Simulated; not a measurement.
Input (MP2/def2-TZVP):

Input:
```yaml
crystal:
  periodic: [false, false, false]
  atoms:
    - {symbol: C, position_ang: [-0.00000000, -0.00000000, -0.47198407]}
    - {symbol: C, position_ang: [0.00000000, 0.00000000, 0.72801579]}
    - {symbol: H, position_ang: [-0.00000000, -0.00000000, -1.53619029]}
basis:
  gaussian:
    orbitals: def2-TZVP
magnetization: {spin_polarized: true, initial_magnetization: 1}
correlation: {method: mp2, electrons: outside_noble_gas}
relax: {f_tol: 0.003, max_steps: 100}
```

Output:

```
Functional definition: HF
these checks for a lower state are left out or cut short: cluster_reference
integrals: 0.02 GiB planned
489 factors; integrals over basis functions are off by at most 3.2e-4 eV
mean field: 0.10 GiB planned
mean field evaluation 1: about -2070.7897 eV, gradient 1.6e1 eV
mean field evaluation 2: about -2070.7914 eV, gradient 1.6e1 eV
mean field evaluation 4: about -2072.5431 eV, gradient 3.4e0 eV
mean field evaluation 8: about -2072.8752 eV, gradient 8.6e-1 eV
mean field evaluation 16: about -2072.2968 eV, gradient 3.0e0 eV
mean field evaluation 32: about -2072.4614 eV, gradient 3.5e-1 eV
mean field -2072.95507631 eV, -76.1796939549 hartree, gradient 4.0e-6 eV, S^2 1.106899; 5 other end points of the search recorded, 0 dependent functions left out
2 core orbitals not correlated
reference -2072.95507631 eV, -76.1796939549 hartree; 5, 4 occupied and 61, 62 virtual orbitals, 489 factors
densities: 0.10 GiB planned
second order -6.50062518 eV of doubles, -0.00000000 eV of singles
the calculation of the forces begins
relax step   1: F+E_penalty+E_count = -2079.45570149 eV  Δ(F+E_penalty+E_count) = +0.000e0 eV  max|allowed force component| = 3.675e0 eV/Å  Δτ_max = 0.0000 Å  (207 SCF iters, accepted)
these checks for a lower state are left out or cut short: starts, cluster_reference, orbital_swaps, neighbouring_geometries, increment
integrals: 0.02 GiB planned
489 factors; integrals over basis functions are off by at most 3.1e-4 eV
mean field: 0.10 GiB planned
mean field -2072.88331666 eV, -76.1770568366 hartree, gradient 2.0e-6 eV, S^2 1.000639; 0 other end points of the search recorded, 0 dependent functions left out
2 core orbitals not correlated
reference -2072.88331666 eV, -76.1770568366 hartree; 5, 4 occupied and 61, 62 virtual orbitals, 489 factors
densities: 0.10 GiB planned
second order -6.61640612 eV of doubles, -0.00000000 eV of singles
the calculation of the forces begins
relax step   2: F+E_penalty+E_count = -2079.49972278 eV  Δ(F+E_penalty+E_count) = -4.402e-2 eV  max|allowed force component| = 1.435e0 eV/Å  Δτ_max = 0.0237 Å  (38 SCF iters, accepted)
these checks for a lower state are left out or cut short: starts, cluster_reference, orbital_swaps, neighbouring_geometries, increment
integrals: 0.02 GiB planned
489 factors; integrals over basis functions are off by at most 3.1e-4 eV
mean field: 0.10 GiB planned
mean field evaluation 64: about -2072.9149 eV, gradient 8.2e-6 eV
mean field -2072.91492413 eV, -76.1782183897 hartree, gradient 8.2e-6 eV, S^2 1.026200; 0 other end points of the search recorded, 0 dependent functions left out
2 core orbitals not correlated
reference -2072.91492413 eV, -76.1782183897 hartree; 5, 4 occupied and 61, 62 virtual orbitals, 489 factors
densities: 0.10 GiB planned
second order -6.59095787 eV of doubles, -0.00000000 eV of singles
the calculation of the forces begins
relax step   3: F+E_penalty+E_count = -2079.50588200 eV  Δ(F+E_penalty+E_count) = -6.159e-3 eV  max|allowed force component| = 7.197e-2 eV/Å  Δτ_max = 0.0061 Å  (34 SCF iters, accepted)
these checks for a lower state are left out or cut short: starts, cluster_reference, orbital_swaps, neighbouring_geometries, increment
integrals: 0.02 GiB planned
489 factors; integrals over basis functions are off by at most 3.1e-4 eV
mean field: 0.10 GiB planned
mean field -2072.91362325 eV, -76.1781705830 hartree, gradient 1.6e-6 eV, S^2 1.024866; 0 other end points of the search recorded, 0 dependent functions left out
2 core orbitals not correlated
reference -2072.91362325 eV, -76.1781705830 hartree; 5, 4 occupied and 61, 62 virtual orbitals, 489 factors
densities: 0.10 GiB planned
second order -6.59227553 eV of doubles, -0.00000000 eV of singles
the calculation of the forces begins
relax step   4: F+E_penalty+E_count = -2079.50589878 eV  Δ(F+E_penalty+E_count) = -1.678e-5 eV  max|allowed force component| = 2.799e-4 eV/Å  Δτ_max = 0.0004 Å  (29 SCF iters, accepted)
these checks for a lower state are left out or cut short: cluster_reference
integrals: 0.02 GiB planned
489 factors; integrals over basis functions are off by at most 3.1e-4 eV
mean field: 0.10 GiB planned
mean field evaluation 96: about -2072.2651 eV, gradient 1.5e-2 eV
mean field -2072.91362325 eV, -76.1781705830 hartree, gradient 1.6e-6 eV, S^2 1.024866; 6 other end points of the search recorded, 0 dependent functions left out
2 core orbitals not correlated
reference -2072.91362325 eV, -76.1781705830 hartree; 5, 4 occupied and 61, 62 virtual orbitals, 489 factors
densities: 0.10 GiB planned
second order -6.59227553 eV of doubles, -0.00000000 eV of singles
the calculation of the forces begins
mean field evaluation 128: about -2072.9119 eV, gradient 1.7e-2 eV
Total energy: -2079.50589878 eV, -76.4204322403 hartree
Atom 0 at    -0.000000    -0.000000    -0.463565 Å, force     0.000000     0.000000    -0.000187 eV/Å
Atom 1 at     0.000000     0.000000     0.710053 Å, force    -0.000000    -0.000000    -0.000092 eV/Å
Atom 2 at     0.000000     0.000000    -1.526647 Å, force     0.000000     0.000000     0.000280 eV/Å
Dipole moment:    -0.000000    -0.000000    -0.157544 e Å
Checks for a lower state left out: cluster_reference
```

The determinant is spin-contaminated: <S^2> is 1.02 against 0.75 for a pure state.
